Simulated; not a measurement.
```yaml
crystal:
  periodic: [false, false, false]
  atoms:
    - {symbol: Mg, position_ang: [-0.489423, -0.240132, 0.828517]}
    - {symbol: Mg, position_ang: [0.776211, -0.602839, -0.143555]}
    - {symbol: Mg, position_ang: [-0.518288, 0.750468, -0.386265]}
    - {symbol: H, position_ang: [-1.301863, 0.623577, 0.729245]}
    - {symbol: H, position_ang: [1.839377, -1.056907, -0.679614]}
    - {symbol: H, position_ang: [0.389957, -1.145300, 0.919952]}
    - {symbol: H, position_ang: [-0.768664, 1.669663, -1.323086]}
    - {symbol: H, position_ang: [-0.457450, -0.519568, -0.361075]}
    - {symbol: H, position_ang: [0.417563, 0.536449, 0.362294]}
basis:
  gaussian: {orbitals: aug-cc-pVDZ}
hamiltonian: {xc: {name: HF}}
correlation: {method: rpa}
scf: {omitted_lower_state_checks: [starts]}
```

```sh
$ dft run in.yaml --threads 4 --pin off --events-out ev --progress --plain --max-ram 3916MiB
```

It prints (some lines left out):

```
Functional definition: HF
1287 factors; integrals over basis functions are off by at most 2.1e-4 eV
mean field evaluation 1: about -16351.0462 eV, gradient 2.1e1 eV
mean field evaluation 2: about -16351.0538 eV, gradient 2.1e1 eV
mean field evaluation 4: about -16352.7519 eV, gradient 8.0e-1 eV
mean field evaluation 8: about -16352.7575 eV, gradient 1.4e-4 eV
mean field -16352.75745712 eV, -600.9527522520 hartree, gradient 1.0e-6 eV, S^2 0.000000; 0 other end points of the search recorded, 0 dependent functions left out
3 core orbitals not correlated: weight in the atoms' cores, before any rotation towards them, 1.000 or more for the frozen orbitals, at most 0.000 for the correlated occupied ones
reference -16352.75745712 eV, -600.9527522520 hartree; 18, 18 occupied and 114, 114 virtual orbitals, 1287 factors
Total energy: -16362.61975505 eV, -601.3151850162 hartree
Checks for a lower state left out: starts
```

Something in this input is off. What?

The geometry is squeezed to about two thirds of its size. The run converged. The result belongs to that input, not to the species as meant.

The run behind this (9 atoms in its input) needed 1.1 s of wall time on 4 threads of Arm Neoverse V2. The host was shared with other jobs. The program was a development build.
